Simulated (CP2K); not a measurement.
# Pade/SZV-MOLOPT-SR-GTH (core potential) run of C3H6 (propene)

Aim: the vertical singlet–triplet gap of C3H6 (propene) at Pade/SZV-MOLOPT-SR-GTH (core potential), from 2 runs. 

Program for the calculation: CP2K 2026.2.

## (1) The system as given

C3H6 has 9 atoms, charge 0, and is taken as a singlet. As SMILES, `C=CC`. The shape is that of a PBE0-D4/def2-TZVP optimisation.

Bond lengths: C1–C2 1.325 Å, C2–C3 1.490 Å, C1–H4 1.086 Å, C1–H5 1.084 Å, C2–H6 1.088 Å, C3–H7 1.095 Å, C3–H8 1.095 Å, C3–H9 1.092 Å. Some angles: C1–C2–C3 125.1°, C1–C2–H6 118.7°, C3–C2–H6 116.2°, C2–C1–H4 121.4°, C2–C1–H5 121.6°, C2–C3–H7 111.0°, C2–C3–H8 111.0°, C2–C3–H9 111.5°, H4–C1–H5 117.0°, H7–C3–H8 106.6°.

## (2) The energy at Pade/SZV-MOLOPT-SR-GTH (core potential)

mol.inp

```
&FORCE_EVAL
   METHOD QS
   &DFT
      BASIS_SET_FILE_NAME BASIS_MOLOPT
      POTENTIAL_FILE_NAME GTH_POTENTIALS
      &QS
         METHOD GPW
         EPS_DEFAULT 1.0E-10
      &END
      ! plane-wave cutoff in Ry
      &MGRID
         CUTOFF 400
         REL_CUTOFF 50
         NGRIDS 4
      &END
      ! isolated system
      &POISSON
         PERIODIC NONE
         POISSON_SOLVER MULTIPOLE
      &END
      &SCF
         SCF_GUESS ATOMIC
         EPS_SCF 1.0E-06
         MAX_SCF 40
         &OT
            MINIMIZER DIIS
            PRECONDITIONER FULL_ALL
         &END
         &OUTER_SCF
            EPS_SCF 1.0E-06
            MAX_SCF 5
         &END
      &END
      &XC
         &XC_FUNCTIONAL PADE
         &END
      &END
      &PRINT
         &MOMENTS
            PERIODIC F
            REFERENCE COM
            MAX_MOMENT 1
         &END
         &MO_CUBES
            NLUMO 5
            NHOMO -1
            WRITE_CUBE F
         &END
         &HIRSHFELD OFF
         &END
      &END
   &END
   &SUBSYS
      &CELL
         ABC 10.4 9.6 9.8
         PERIODIC NONE
      &END
      &COORD
         C     -1.129400     0.554100    -0.580200
         C      0.157600     0.266300    -0.447400
         C      0.744900    -0.543600     0.656400
         H     -1.864800     0.202700     0.137400
         H     -1.495500     1.149800    -1.408200
         H      0.857000     0.641500    -1.192300
         H      1.261600    -1.425300     0.264300
         H      1.490400     0.033400     1.212800
         H     -0.021900    -0.879100     1.357300
      &END
      &TOPOLOGY
         &CENTER_COORDINATES
         &END
      &END
      &KIND C
         BASIS_SET SZV-MOLOPT-SR-GTH-q4
         POTENTIAL GTH-PADE-q4
      &END
      &KIND H
         BASIS_SET SZV-MOLOPT-SR-GTH-q1
         POTENTIAL GTH-PADE-q1
      &END
   &END
&END

&GLOBAL
   PROJECT_NAME mol
   RUN_TYPE ENERGY
   PRINT_LEVEL MEDIUM
&END
```

The run is started by

```console
OMP_NUM_THREADS=1 cp2k.psmp -i mol.inp > mol.out 2>&1
```

Standard output:

```text
CP2K| version string:                                       CP2K version 2026.2
[...]
 GLOBAL| Method name                                                        CP2K
[...]
 GLOBAL| Run type                                                         ENERGY
[...]
 DFT| Spin restricted Kohn-Sham (RKS) calculation                            RKS
 DFT| Multiplicity                                                             1
[...]
 DFT| Charge                                                                   0
[...]
 FUNCTIONAL| PADE:
 QS| Method:                                                                 GPW
[...]
 QS| Density cutoff [a.u.]:                                                200.0
[...]
 QS| Relative density cutoff [a.u.]:                                        25.0
[...]
                             - Atoms:                                          9
[...]
                             - Spherical basis functions:                     18
[...]
 Number of electrons:                                                         18
[...]
     1 OT DIIS     0.15E+00    0.3     0.36552369       -19.3725798246 -1.94E+01
[...]
    19 OT DIIS     0.15E+00    0.3     0.00000063       -20.4951425256 -2.40E-11
  *** SCF run converged in    19 steps ***
[...]
  Overlap energy of the core charge distribution:               0.00000605484701
  Self energy of the core charge distribution:                -47.27983924528463
  Core Hamiltonian energy:                                     15.73181065912751
  Hartree energy:                                              18.33234477210125
  Exchange-correlation energy:                                 -7.27946476640900
  Total energy:                                               -20.49514252561787
[...]
                     Mulliken Population Analysis
 #  Atom  Element  Kind  Atomic population                           Net charge
       1     C        1          4.248352                             -0.248352
       2     C        1          4.113607                             -0.113607
       3     C        1          4.360759                             -0.360759
       4     H        2          0.889490                              0.110510
       5     H        2          0.885516                              0.114484
       6     H        2          0.886260                              0.113740
       7     H        2          0.870228                              0.129772
       8     H        2          0.870362                              0.129638
       9     H        2          0.875426                              0.124574
 # Total charge                             18.000000                 -0.000000
[...]
  Dipole moment [Debye]
    X=  0.3408253E+00 Y= -0.1800141E+00 Z=  0.1941677E+00  Total=      0.4315879
[...]
 HOMO - LUMO gap [eV] :    6.913066
 ENERGY| Total FORCE_EVAL ( QS ) energy [hartree]            -20.495142525617869
[...]
```

Wall time 8.7 s (1 thread of AMD EPYC 9R14 (Zen 4), shared host); peak memory 0.76 GiB.

## (3) The triplet

job.inp

```
&FORCE_EVAL
    METHOD QS
    &DFT
        BASIS_SET_FILE_NAME BASIS_MOLOPT
        POTENTIAL_FILE_NAME GTH_POTENTIALS
        CHARGE 0
        MULTIPLICITY 3
        UKS T
        &QS
            METHOD GPW
            EPS_DEFAULT 1.0E-10
        &END
        # plane-wave cutoff in Ry
        &MGRID
            CUTOFF 400
            REL_CUTOFF 50
            NGRIDS 4
        &END
        # isolated system
        &POISSON
            PERIODIC NONE
            POISSON_SOLVER MULTIPOLE
        &END
        # SCF settings
        &SCF
            SCF_GUESS ATOMIC
            EPS_SCF 1.0E-06
            MAX_SCF 40
            &OT ON
                MINIMIZER DIIS
                PRECONDITIONER FULL_ALL
            &END
            &OUTER_SCF
                EPS_SCF 1.0E-06
                MAX_SCF 10
            &END
        &END
        # functional
        &XC
            &XC_FUNCTIONAL PADE
            &END
        &END
        &PRINT
            &MOMENTS
                PERIODIC F
                REFERENCE COM
                MAX_MOMENT 1
            &END
            &MO_CUBES
                NLUMO 3
                NHOMO -1
                WRITE_CUBE F
            &END
            &HIRSHFELD OFF
            &END
        &END
    &END
    # atoms, cell and kinds
    &SUBSYS
        &CELL
            ABC [angstrom] 10.4 9.6 9.8
            PERIODIC NONE
        &END
        &COORD
            UNIT bohr
            C     -2.1342567     1.0470972    -1.0964191
            C      0.2978208     0.5032341    -0.8454635
            C      1.4076570    -1.0272551     1.2404162
            H     -3.5239613     0.3830475     0.2596484
            H     -2.8260854     2.1728071    -2.6611123
            H      1.6194953     1.2122593    -2.2531205
            H      2.3840785    -2.6934266     0.4994546
            H      2.8164478     0.0631169     2.2918598
            H     -0.0413850    -1.6612582     2.5649253
        &END
        &TOPOLOGY
            &CENTER_COORDINATES
            &END
        &END
        &KIND C
            BASIS_SET SZV-MOLOPT-SR-GTH-q4
            POTENTIAL GTH-PADE-q4
        &END
        &KIND H
            BASIS_SET SZV-MOLOPT-SR-GTH-q1
            POTENTIAL GTH-PADE-q1
        &END
    &END
&END

&GLOBAL
    PROJECT job
    RUN_TYPE ENERGY
    PRINT_LEVEL MEDIUM
&END
```

The run is started by

```console
OMP_NUM_THREADS=1 cp2k.psmp job.inp > job.out
```

Standard output:

```text
CP2K| version string:                                       CP2K version 2026.2
[...]
 GLOBAL| Method name                                                        CP2K
[...]
 GLOBAL| Run type                                                         ENERGY
[...]
 DFT| Spin unrestricted (spin-polarized) Kohn-Sham calculation               UKS
 DFT| Multiplicity                                                             3
[...]
 DFT| Charge                                                                   0
[...]
 FUNCTIONAL| PADE:
 QS| Method:                                                                 GPW
[...]
 QS| Density cutoff [a.u.]:                                                200.0
[...]
 QS| Relative density cutoff [a.u.]:                                        25.0
[...]
                             - Atoms:                                          9
[...]
                             - Spherical basis functions:                     18
[...]
 Number of electrons:                                                         10
[...]
     1 OT DIIS     0.15E+00    0.6     0.14708576       -18.9922214189 -1.90E+01
[...]
    23 OT DIIS     0.15E+00    0.7     0.00000094       -20.2868713067 -1.59E-10
  *** SCF run converged in    23 steps ***
[...]
  Overlap energy of the core charge distribution:               0.00000605484860
  Self energy of the core charge distribution:                -47.27983924528463
  Core Hamiltonian energy:                                     16.26633961130886
  Hartree energy:                                              18.09491542712849
  Exchange-correlation energy:                                 -7.36829315475020
  Total energy:                                               -20.28687130674888
[...]
                     Mulliken Population Analysis
 #  Atom  Element  Kind  Atomic population (alpha,beta) Net charge  Spin moment
       1     C        1         2.643996     1.567419    -0.211415     1.076577
       2     C        1         2.547179     1.555181    -0.102360     0.991999
       3     C        1         2.159711     2.204681    -0.364392    -0.044970
       4     H        2         0.429547     0.472092     0.098361    -0.042545
       5     H        2         0.427337     0.470079     0.102584    -0.042743
       6     H        2         0.432051     0.472406     0.095542    -0.040355
       7     H        2         0.460087     0.409374     0.130539     0.050713
       8     H        2         0.460138     0.409453     0.130408     0.050685
       9     H        2         0.439953     0.439314     0.120733     0.000638
 # Total charge and spin       10.000000     8.000000     0.000000     2.000000
[...]
  Dipole moment [Debye]
    X=  0.2773720E+00 Y= -0.2011334E+00 Z=  0.2416326E+00  Total=      0.4192568
[...]
 HOMO - LUMO gap [eV] :    3.128207
 ENERGY| Total FORCE_EVAL ( QS ) energy [hartree]            -20.286871306748878
[...]
```

It took 18 s on 1 thread of AMD EPYC 9R14 (Zen 4), shared host; peak memory 0.83 GiB.

## (4) Outcome

Level: Pade/SZV-MOLOPT-SR-GTH (core potential).

| quantity | value |
| --- | --- |
| singlet: total energy | -20.49514 Eh |
| singlet: dipole moment | 0.43 D |
| singlet: HOMO energy | -5.43 eV |
| singlet: LUMO energy | 1.48 eV |
| singlet: HOMO–LUMO gap | 6.91 eV |
| triplet: total energy | -20.28687 Eh |
| triplet: dipole moment | 0.42 D |
| triplet: HOMO energy (highest over α and β) | 0.55 eV |
| triplet: ⟨S²⟩ | 2.004 |
| vertical energy of the triplet above the singlet | 5.667 eV |

What this shows: At this shape the triplet lies 5.67 eV (131 kcal/mol) above the singlet. In a minimal basis such a difference can be off by several eV, whatever the method. Mulliken charges (singlet) run from -0.36 on C3 to +0.13 on H7; they depend strongly on the basis. Mulliken charges (triplet) run from -0.36 on C3 to +0.13 on H7; they depend strongly on the basis.
